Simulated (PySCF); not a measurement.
# C3H10NO+: a tour of settings, part 2 of 2

PySCF 2.14.0. Atoms count from 0.

### 4 Nuclear shieldings: PBE0/6-31G*

The job: settings as JSON, then the geometry in Å.

```
{"job": {"kind": "nmr", "xc": "PBE0", "basis": "6-31G*", "pop": true}, "charge": 1, "multiplicity": 1}
C     -2.253072     0.041805     0.441020
N     -1.070226    -0.326833    -0.358155
C      0.230059     0.143194     0.196023
O      1.186247    -0.305864    -0.703135
C      2.523927     0.039328    -0.360676
H     -3.158352    -0.338457    -0.028097
H     -2.327014     1.124940     0.519787
H     -2.173285    -0.379387     1.441561
H     -1.144252     0.050226    -1.314151
H     -1.002879    -1.350025    -0.458246
H      0.370265    -0.285294     1.202274
H      0.213774     1.243063     0.272489
H      3.144397    -0.375975    -1.149628
H      2.806004    -0.396671     0.600515
H      2.649994     1.123940    -0.323492
```

Method: GIAO PBE0/6-31G* NMR shielding, non-relativistic, gas phase.

The log of the run:

```text
coarse grid: 11608 points
cycle   1  E = -249.7331843422  dE =  7.186e-01  |g| = 5.574e-01  |ddm| = 3.147e+00
cycle   2  E = -249.6735821245  dE =  5.960e-02  |g| = 8.085e-01  |ddm| = 1.181e+00
cycle   3  E = -249.7982492650  dE = -1.247e-01  |g| = 5.242e-02  |ddm| = 7.146e-01
cycle   4  E = -249.7986947140  dE = -4.454e-04  |g| = 2.650e-02  |ddm| = 6.347e-02
cycle   5  E = -249.7988424431  dE = -1.477e-04  |g| = 5.770e-03  |ddm| = 2.268e-02
cycle   6  E = -249.7988486888  dE = -6.246e-06  |g| = 1.389e-03  |ddm| = 4.187e-03
final grid: 109544 points
cycle   7  E = -249.7534120647  dE = -2.697e-05  |g| = 1.012e-02  |ddm| = 1.997e-02
cycle   8  E = -249.7533993505  dE =  1.271e-05  |g| = 1.330e-02  |ddm| = 1.581e-02
cycle   9  E = -249.7534339409  dE = -3.459e-05  |g| = 1.415e-03  |ddm| = 9.264e-03
cycle  10  E = -249.7534343815  dE = -4.406e-07  |g| = 1.136e-04  |ddm| = 1.377e-03
cycle  11  E = -249.7534343841  dE = -2.584e-09  |g| = 2.498e-05  |ddm| = 1.128e-04
cycle  12  E = -249.7534343842  dE = -1.511e-10  |g| = 4.993e-06  |ddm| = 2.833e-05
converged SCF energy = -249.7534343842

GIAO shielding tensors (ppm)
atom      isotropic    diamagn.    paramagn.     s11        s22        s33       span
  0 C      167.283     244.981     -77.698    148.588    151.139    202.122     53.534
  1 N      209.156     322.842    -113.685    186.338    212.289    228.842     42.504
  2 C      113.599     245.780    -132.181     84.631    102.996    153.172     68.541
  3 O      302.589     392.034     -89.445    257.032    312.263    338.473     81.441
  4 C      139.423     244.420    -104.997    108.304    115.115    194.851     86.547
  5 H       28.964      26.360       2.604     24.430     26.706     35.758     11.328
  6 H       29.237      27.367       1.870     24.869     27.578     35.265     10.396
  7 H       29.239      27.369       1.870     24.870     27.581     35.265     10.396
  8 H       27.457      29.297      -1.840     21.131     25.993     35.247     14.117
  9 H       27.454      29.300      -1.846     21.130     25.983     35.249     14.119
 10 H       27.499      30.323      -2.824     23.699     28.339     30.460      6.761
 11 H       27.501      30.326      -2.825     23.697     28.346     30.461      6.764
 12 H       27.892      27.714       0.178     24.055     25.776     33.845      9.790
 13 H       28.646      28.116       0.530     24.896     26.485     34.559      9.663
 14 H       28.647      28.118       0.529     24.897     26.486     34.557      9.661
```

Run time: 6.7 s. Hardware: 1 thread of Arm Neoverse V2, shared host; peak memory 0.51 GiB.

Key values: δ C2 82.8, C4 57.0, C0 29.1, N1 52.3, H8 4.96, H10 4.91 ppm (means over like atoms).

### 5 Nuclear shieldings: PW91/6-311+G(2d,p)

The job, as its differences from that of step 4:

```diff
@@ -1,2 +1,2 @@
-{"job": {"kind": "nmr", "xc": "PBE0", "basis": "6-31G*", "pop": true}, "charge": 1, "multiplicity": 1}
+{"job": {"kind": "nmr", "xc": "PW91", "basis": "6-311+G(2d,p)", "pop": false, "scf": {"conv": 1e-06, "aux": "def2-qzvpp-jkfit"}}, "charge": 1, "multiplicity": 1}
 C     -2.253072     0.041805     0.441020
```

With the program's defaults for keys left out, this is: GIAO PW91/6-311+G(2d,p) NMR shielding, non-relativistic, gas phase.

The log of the run:

```text
final grid: 109544 points
cycle   1  E = -249.9351132629  dE =  6.014e-01  |g| = 6.720e-01  |ddm| = 2.738e+00
cycle   2  E = -249.6335734626  dE =  3.015e-01  |g| = 1.418e+00  |ddm| = 1.705e+00
cycle   3  E = -250.0174981762  dE = -3.839e-01  |g| = 1.653e-01  |ddm| = 1.304e+00
cycle   4  E = -250.0223265468  dE = -4.828e-03  |g| = 7.169e-02  |ddm| = 1.506e-01
cycle   5  E = -250.0233946244  dE = -1.068e-03  |g| = 1.777e-02  |ddm| = 4.634e-02
cycle   6  E = -250.0234486699  dE = -5.405e-05  |g| = 6.438e-03  |ddm| = 1.161e-02
cycle   7  E = -250.0234575106  dE = -8.841e-06  |g| = 7.687e-04  |ddm| = 4.399e-03
cycle   8  E = -250.0234576119  dE = -1.013e-07  |g| = 3.729e-04  |ddm| = 6.670e-04
converged SCF energy = -250.0234576119

GIAO shielding tensors (ppm)
atom      isotropic    diamagn.    paramagn.     s11        s22        s33       span
  0 C      152.897     244.743     -91.846    134.060    135.477    189.155     55.095
  1 N      184.810     308.237    -123.427    158.862    188.108    207.458     48.596
  2 C       93.879     257.619    -163.740     63.849     81.346    136.441     72.592
  3 O      273.967     381.790    -107.823    220.479    285.175    316.247     95.768
  4 C      122.688     241.606    -118.917     88.633     94.719    184.714     96.081
  5 H       28.589      26.268       2.321     24.465     26.141     35.161     10.696
  6 H       28.792      28.261       0.531     24.815     27.008     34.552      9.737
  7 H       28.793      28.262       0.531     24.815     27.012     34.552      9.738
  8 H       26.731      29.124      -2.393     20.601     25.336     34.256     13.656
  9 H       26.727      29.133      -2.406     20.598     25.325     34.257     13.659
 10 H       26.873      33.360      -6.487     23.638     27.301     29.681      6.043
 11 H       26.875      33.359      -6.484     23.636     27.307     29.683      6.047
 12 H       27.463      27.965      -0.502     24.100     25.159     33.129      9.030
 13 H       28.086      28.162      -0.076     24.616     25.778     33.866      9.250
 14 H       28.087      28.167      -0.080     24.617     25.778     33.865      9.247
```

Wall time 19 s (1 thread of Arm Neoverse V2, shared host); peak memory 0.65 GiB.

In short: δ C2 90.3, C4 61.5, C0 31.3, N1 77.5, H8 5.21, H10 5.06 ppm (means over like atoms).

### 6 Ultraviolet spectrum: LC-wPBE/6-31G

The job: settings as JSON, then the geometry in Å.

```
{"job": {"kind": "uv", "xc": "LC-wPBE", "basis": "6-31G", "nstates": 12, "ntriplets": 2, "tda": false, "scf": {"max_cycle": 78}}, "charge": 1, "multiplicity": 1}
C     -2.027765     0.037625     0.396918
N     -0.963203    -0.294150    -0.322340
C      0.207053     0.128875     0.176421
O      1.067622    -0.275278    -0.632821
C      2.271534     0.035395    -0.324608
H     -2.842517    -0.304611    -0.025287
H     -2.094313     1.012446     0.467808
H     -1.955956    -0.341448     1.297405
H     -1.029827     0.045203    -1.182736
H     -0.902591    -1.215022    -0.412421
H      0.333238    -0.256765     1.082047
H      0.192397     1.118757     0.245240
H      2.829957    -0.338378    -1.034665
H      2.525404    -0.357004     0.540464
H      2.384995     1.011546    -0.291143
```

Method: TDDFT LC-wPBE/6-31G, vertical, gas phase, core orbitals frozen in the response.

The log of the run:

```text
final grid: 109544 points
cycle   1  E = -249.5561637824  dE =  3.213e+00  |g| = 5.788e-01  |ddm| = 3.419e+00
cycle   2  E = -249.5944989523  dE = -3.834e-02  |g| = 4.853e-01  |ddm| = 1.085e+00
cycle   3  E = -249.6346854841  dE = -4.019e-02  |g| = 4.571e-02  |ddm| = 3.944e-01
cycle   4  E = -249.6351000698  dE = -4.146e-04  |g| = 1.767e-02  |ddm| = 7.634e-02
cycle   5  E = -249.6351670405  dE = -6.697e-05  |g| = 2.368e-03  |ddm| = 1.815e-02
cycle   6  E = -249.6351684254  dE = -1.385e-06  |g| = 9.097e-04  |ddm| = 4.188e-03
cycle   7  E = -249.6351686285  dE = -2.031e-07  |g| = 1.211e-04  |ddm| = 1.154e-03
cycle   8  E = -249.6351686372  dE = -8.665e-09  |g| = 2.948e-05  |ddm| = 4.454e-04
cycle   9  E = -249.6351686374  dE = -2.231e-10  |g| = 9.404e-06  |ddm| = 8.134e-05
converged SCF energy = -249.6351686374

Static polarisability (au): isotropic 30.346, principal 28.253 28.390 34.395

Singlet excitations
state   eV       nm        f      main configurations
  1   9.1898    134.9   0.01033   H->L 0.87
  2   9.9746    124.3   0.03151   H->L+2 0.71, H->L+3 0.14
  3  10.6407    116.5   0.05661   H->L+1 0.97
  4  11.2282    110.4   0.06814   H->L+3 0.66, H->L+2 0.17
  5  11.3470    109.3   0.01877   H-1->L 0.84
  6  12.0151    103.2   0.02478   H-1->L+2 0.71, H-1->L+3 0.11
  7  12.5577     98.7   0.03211   H-1->L+1 0.93
  8  12.8870     96.2   0.00305   H->L+7 0.45, H->L+5 0.24
  9  12.9484     95.8   0.07645   H->L+4 0.52, H->L+8 0.28
 10  13.0833     94.8   0.04744   H->L+9 0.29, H->L+5 0.28, H->L+7 0.19
 11  13.3574     92.8   0.02741   H-2->L 0.34, H-1->L+3 0.30, H-5->L 0.10
 12  13.3677     92.7   0.00349   H-3->L 0.36, H-4->L 0.27, H->L+10 0.10

Triplet excitations (Tamm-Dancoff, eV): 8.9753 9.5417
```

Wall time 9.2 s (1 thread of Arm Neoverse V2, shared host); peak memory 0.44 GiB.

All coordinates were scaled by 0.9, so these values belong to a distorted geometry and are kept out of the summary. Its HOMO lies at -15.33 eV, against -12.57 eV in step 3 (PBE0/def2-SVPD), a different level, so the two don't compare directly.

### 7 Side by side: NMR shifts

Shifts (ppm) of some atoms, chosen among heavy atoms and hydrogens apart, means over like atoms, with basis size and wall time:

```
               run    C2    C4    C0    H8   H10    N1    O3  functions   time
     PBE0/pcSseg-1  87.8  61.1  32.0  5.10  4.84  75.7  41.9        135   15 s
       PBE0/6-31G*  82.8  57.0  29.1  4.96  4.91  52.3  23.4         90  6.7 s
PW91/6-311+G(2d,p)  90.3  61.5  31.3  5.21  5.06  77.5  52.8        195   19 s
```

### 8 Outcome

The summary covers parts 1 to 2.

| quantity | value |
| --- | --- |
| ¹³C shifts against TMS (PBE0/pcSseg-1) | 87.8, 61.1, 32.0 ppm |
| ¹H shifts against TMS (PBE0/pcSseg-1, means over atoms taken as alike) | 5.10, 4.84, 4.10, 3.37 ppm |
| ¹⁵N shifts against NH3 (PBE0/pcSseg-1) | 75.7 ppm |
| ¹⁷O shifts against H2O (PBE0/pcSseg-1) | 41.9 ppm |
| lowest singlet (PBE0/def2-SVPD) | 6.91 eV (180 nm), f = 0.000 |
| brightest single state of those computed | state 4, 8.43 eV, f = 0.029 |
| lowest triplet | 6.84 eV |
| range of the shift of O3 | 23.4 to 52.8 ppm |
| property runs in this session | 5, of which 0 failed and 1 gave unsound results |

In words: Single values in the summary come from the first sound run of each kind (PBE0/pcSseg-1; PBE0/def2-SVPD), which need not be the best level. At PBE0/pcSseg-1: Shielding is most anisotropic at O3 (span 101 ppm, paramagnetic term -105 ppm). At PBE0/pcSseg-1, counted by nearest atom on the grid, the HOMO lies on O3 62 %; H13, H14 about 10 % each, the LUMO on H8, H9 about 27 % each; N1 10 %. The lowest singlet, at 6.91 eV, is HOMO→LUMO 0.98 and is dark; of the 6 states computed, the strongest absorption comes from state 4 at 8.43 eV. The lowest triplet lies 0.07 eV below the lowest singlet (triplets in Tamm-Dancoff, singlets in full TDDFT). In ppm, O3 moves most: its shift spreads over 29.4 ppm, from 23.4 (PBE0/6-31G*) to 52.8 (PW91/6-311+G(2d,p)).
